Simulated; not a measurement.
Harmonic frequencies (cm⁻¹) at PBE0-D4/def2-TZVP from the program: 68, 141, 216, 238, 309, 436, 525, 807, 882, 899, 977, 1059, 1129, 1159, 1177, 1224, 1230, 1314, 1377, 1386, 1402, 1464, 1471, 1481, 1491, 1503, 1666, 2982, 2996, 3043, 3052, 3072, 3092, 3134, 3514, 3592.

Each molecule was computed in one conformer, which needn't be the lowest.

Q: Which molecule is it?
A. `CC(N)CO`
B. `COCCN`
C. `CC(C)(N)O`
D. `CCC(N)O`

A: B.

Wall-clock times of runs on species here: PBE0-D4/def2-TZVP vibrational analysis (4 runs), 3.3 to 5.1 min each. They ran on 4 threads of various Arm Neoverse processors. Shared hosts; development build.
